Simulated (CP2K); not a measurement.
# HO2 (hydroperoxy) at GFN1-xTB

Aim: the vertical electron affinity of HO2 (hydroperoxy) at GFN1-xTB, from 2 runs. 

Program for the calculation: CP2K 2026.2.

3 further runs of the same task are left out: 3 that didn't finish.

## (1) Starting point

HO2 has 3 atoms, charge 0, and is taken as a doublet. SMILES: `[O]O`. The shape is that of a PBE0-D4/def2-TZVP optimisation.

Bond lengths: O1–O2 1.309 Å, O2–H3 0.975 Å. Angles: O1–O2–H3 105.8°.

## (2) A single-point energy at GFN1-xTB

The input, molecule.xyz:

```xyz
3

O     -0.355150     0.941950    -0.088650
O     -0.244540    -0.359400    -0.172440
H      0.599690    -0.582550     0.261090
```

The input, gas.inp:

```
&global
  project_name gas
  run_type ENERGY
  print_level MEDIUM
&end global

&force_eval
  method Quickstep
  &dft
    multiplicity 2
    unrestricted_kohn_sham T
    &qs
      method XTB
      eps_default 1.0E-10
      &xtb
        gfn_type 1
        check_atomic_charges F
      &end xtb
    &end qs
    &poisson
      periodic NONE
      poisson_solver ANALYTIC
    &end poisson
    &scf
      scf_guess ATOMIC
      eps_scf 1.0E-07
      max_scf 100
      added_mos 2
      &diagonalization
        algorithm STANDARD
      &end diagonalization
      &mixing
        method BROYDEN_MIXING
        alpha 0.2
        nbuffer 8
      &end mixing
    &end scf
    &print
      &moments
        periodic F
        reference COM
        max_moment 1
      &end moments
      &mo ON
        energies T
        occupation_numbers T
        ndigits 6
        &each
          qs_scf 0
        &end each
        add_last NUMERIC
      &end mo
      &hirshfeld OFF
      &end hirshfeld
    &end print
  &end dft
  &subsys
    &cell
      abc 11 11.5 10.4
      periodic NONE
    &end cell
    &topology
      coord_file_name molecule.xyz
      coord_file_format XYZ
      &center_coordinates
      &end center_coordinates
    &end topology
  &end subsys
&end force_eval
```

The run is started by

```bash
OMP_NUM_THREADS=1 cp2k.psmp gas.inp > gas.out
```

Log:

```text
CP2K| version string:                                       CP2K version 2026.2
[...]
 GLOBAL| Method name                                                        CP2K
[...]
 GLOBAL| Run type                                                         ENERGY
[...]
                             - Atoms:                                          3
[...]
                             - Spherical basis functions:                     10
[...]
 Number of electrons:                                                          7
[...]
     1 NoMix/Diag. 0.20E+00    0.0     0.27968293        -9.6843170096 -9.68E+00
[...]
    14 Broy./Diag. 0.20E+00    0.0     0.00000007        -9.7176379927  9.38E-08
  *** SCF run converged in    14 steps ***
[...]
 TB_DIPOLE| Moment [Debye]          1.68339948      -1.79955756       0.71475504
 TB_DIPOLE| Derivative [a.u.]       0.00000000       0.00000000       0.00000000
[...]
 ENERGY| Total FORCE_EVAL ( QS ) energy [hartree]             -9.717637992710763
[...]
```

It took 0.37 s on 1 thread of Arm Neoverse V1, shared host.

## (3) The singlet anion at the same level

molecule.xyz is that of step 2.

The input, run.inp:

```
&GLOBAL
  PROJECT_NAME run
  RUN_TYPE ENERGY
  PRINT_LEVEL MEDIUM
&END
&FORCE_EVAL
  METHOD QUICKSTEP
  &DFT
    CHARGE -1
    # Quickstep
    &QS
      METHOD XTB
      EPS_DEFAULT 1.0E-10
      &XTB
        GFN_TYPE 1
        CHECK_ATOMIC_CHARGES F
      &END
    &END
    &POISSON
      PERIODIC NONE
      POISSON_SOLVER ANALYTIC
    &END
    # SCF settings
    &SCF
      SCF_GUESS ATOMIC
      EPS_SCF 1.0E-07
      MAX_SCF 100
      ADDED_MOS 2
      &DIAGONALIZATION
        ALGORITHM STANDARD
      &END
      &MIXING
        METHOD BROYDEN_MIXING
        ALPHA 0.2
        NBUFFER 8
      &END
    &END
    &PRINT
      &MOMENTS
        PERIODIC F
        REFERENCE COM
        MAX_MOMENT 1
      &END
      &MO ON
        ENERGIES T
        OCCUPATION_NUMBERS T
        NDIGITS 6
        &EACH
          QS_SCF 0
        &END
        ADD_LAST NUMERIC
      &END
      &HIRSHFELD OFF
      &END
    &END
  &END
  # structure
  &SUBSYS
    &CELL
      ABC 11 11.5 10.4
      PERIODIC NONE
    &END
    &TOPOLOGY
      COORD_FILE_NAME molecule.xyz
      COORD_FILE_FORMAT XYZ
      &CENTER_COORDINATES
      &END
    &END
  &END
&END
```

The run is started by

```bash
OMP_NUM_THREADS=1 cp2k.psmp -i run.inp > run.out 2>&1
```

Log:

```text
CP2K| version string:                                       CP2K version 2026.2
[...]
 GLOBAL| Method name                                                        CP2K
[...]
 GLOBAL| Run type                                                         ENERGY
[...]
                             - Atoms:                                          3
[...]
                             - Spherical basis functions:                     10
[...]
 Number of electrons:                                                         14
[...]
     1 NoMix/Diag. 0.20E+00    0.0     0.33560076        -9.9112590923 -9.91E+00
[...]
    15 Broy./Diag. 0.20E+00    0.0     0.00000003        -9.9698752199 -3.62E-08
  *** SCF run converged in    15 steps ***
[...]
 TB_DIPOLE| Moment [Debye]          1.14957716      -2.07398357       0.39470292
 TB_DIPOLE| Derivative [a.u.]       0.00000000       0.00000000       0.00000000
[...]
 ENERGY| Total FORCE_EVAL ( QS ) energy [hartree]             -9.969875219888641
[...]
```

Run time: 0.35 s. Hardware: 1 thread of Arm Neoverse V1, shared host.

## (4) Summary of results

At GFN1-xTB:

| quantity | value |
| --- | --- |
| doublet HO2: total energy | -9.71764 Eh |
| doublet HO2: dipole moment (from atomic charges alone) | 2.57 D |
| doublet HO2: HOMO energy (highest over α and β) | -13.04 eV |
| doublet HO2: LUMO energy (lowest over α and β) | -13.04 eV |
| doublet HO2: dispersion energy | -0.52 kJ/mol |
| singlet anion: total energy | -9.96988 Eh |
| singlet anion: HOMO energy | -0.63 eV |
| singlet anion: LUMO energy | 4.19 eV |
| singlet anion: HOMO–LUMO gap | 4.81 eV |
| singlet anion: dispersion energy | -0.52 kJ/mol |
| vertical electron affinity (to the singlet anion) | 6.864 eV |

At fixed nuclei the extra electron is bound by 6.86 eV (662 kJ/mol). A minimal valence basis can't be trusted even for the sign of an electron affinity. No empirical shift is applied, and without it xTB methods put this difference several eV too high. The dipole (doublet HO2) comes from point charges on the atoms alone, without atomic dipoles, so it is partial.
